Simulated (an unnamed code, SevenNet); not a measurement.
Elastic constant C44 (GPa) of 34 elemental solids other than molecular ones, computed with the machine-learned potential SevenNet-0 (trained on PBE and PBE+U data) and with PBE (plane waves, PAW; the unnamed code). The set holds measured phases with no doubt noted on the run or the magnetic state but for the caveats below. 6 more of the class have both values but aren't in it, for one of these reasons: built or high-temperature cells, doubts on the run or the magnetic state, unlike cells, values of zero, layered or molecular crystals. Solids without a value at one level (not run, failed, or a magnetic order lost), or held back for tests, aren't counted.

Every twentieth of the way through the set, in order of the shift (worked out from unrounded values):

```tsv
solid	SevenNet-0	PBE	shift (%)
bcc K	7.56	2.77	-63
fcc Pd	72.9	60.7	-16.7
fcc Sr	11.2	9.95	-10.9
fcc Ni	117	133	+13.7
bcc Li	9.64	11.6	+20
diamond-structure Si	57.9	74.2	+28
hcp Co	68.8	98.3	+43
diamond	354	558	+58
fcc Cu	50.2	80.6	+61
fcc Ag	21.3	42.2	+98
fcc Rh	90.5	185	+104
hcp Sc	13.6	29.6	+118
hcp Zr	10.6	26.6	+150
hcp Ti	15.1	44.3	+193
hcp Tc	42.5	137	+222
hcp Be	49.5	168	+240
hcp Y	7.35	25.4	+245
double-hcp La	4.08	14.8	+263
hcp Re	37.4	161	+330
hcp Os	59.9	258	+330
hcp Cd	0.43	8.52	+1867
```

The shift from SevenNet-0 to PBE has a median of +110 %, and eight in ten lie between -8.7 % and +325 %; PBE is the larger in 29 of 34. Each level is at its own cell, so the shift holds the change of volume too.

The unnamed code's runs of these crystals have no spin polarisation, but for bcc Fe, hcp Co, fcc Ni.

Density-functional runs with spin start from parallel moments for bcc Fe, parallel moments for hcp Co, parallel moments for fcc Ni.

Spin–orbit coupling is left out, also for the solids with elements from indium on (fcc Pt, hcp Os, double-hcp La, fcc Ir, hcp Re, hcp Hf, fcc Pb, hcp Lu, fcc Au); its size isn't shown.

Each level is taken at its own relaxed cell. The unnamed code's density-functional and Hartree–Fock values are scalar-relativistic unless marked +SOC, with PAW data made under PBE.
